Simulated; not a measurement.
`CC#CCC` + H₂ → `CC#CC` + CH₄ at 600 K and 1 bar (hydrogenolysis of a C–C bond).

Computed with an electronic-structure code on PBE0-D4/def2-TZVP structures; ΔE is electronic, products minus reactants. CBS: MP2 limit from def2 TZ/QZ plus the TZ coupled-cluster correction, frozen cores. This one scheme is used for every species.

| species | CCSD(T)/CBS energy (Eh) | H − E (kJ/mol) | S (J/(mol·K)) |
| --- | --- | --- | --- |
| `CC#CCC` | -195.02434 | 358.2 | 433.8 |
| H₂ | -1.17544 | 43.9 | 150.8 |
| `CC#CC` | -155.76386 | 270.3 | 366.9 |
| CH₄ | -40.46206 | 140.4 | 215.7 |

H − E and S are ideal-gas, rigid-rotor, harmonic terms from PBE0-D4/def2-TZVP. For small species the MP2-based limit differs from directly extrapolated CCSD(T) by up to some mEh (0.8 for H₂); such offsets cancel only in part. 1 Eh = 2625.50 kJ/mol, R = 8.31446 J/(mol·K).

Task: By hand: ΔE, ΔH, ΔS and ΔG.

Result: ΔE = (-155.76386) + (-40.46206) − (-195.02434) − (-1.17544) = -0.02614 Eh = -68.6 kJ/mol. Δ(H − E) = 270.3 + 140.4 − 358.2 − 43.9 = 8.6, so ΔH = -60.0 kJ/mol. ΔS = 366.9 + 215.7 − 433.8 − 150.8 = -2.0 J/(mol·K). ΔG = -60.0 − 600 × (-2.0)/1000 = -58.8 kJ/mol.

Task: By hand: the equilibrium constant, and the temperature at which ΔG would vanish if ΔH and ΔS stayed fixed.

Result: log₁₀ K = −ΔG/(RT ln 10) = 5.1. ΔG = 0 at ΔH/ΔS = 30000 K, far beyond where these terms or the molecules hold.

The number of gas molecules stays the same, so ΔS is small and ΔH decides. A doubt of 5 kJ/mol in ΔE shifts log₁₀ K by 0.4 here. Modes under 60 cm⁻¹, often nearly free rotors, make the harmonic entropy too high. These are equilibria of isolated gas molecules and say nothing of rates. Largest T1 diagnostic: 0.011 (customary marks: 0.02 for closed shells, 0.045 for open ones).

Wall-clock times of runs on species here (2 to 13 atoms): PBE0-D4/def2-TZVP relaxation (4 runs), 0.15 to 17 s each; PBE0-D4/def2-TZVP vibrational analysis (4 runs), 0.15 s to 2.7 min each. They ran on 2 to 4 threads of Intel Xeon Platinum 8488C (where recorded). Some hosts were shared, so the times are rough. The program was a development build.
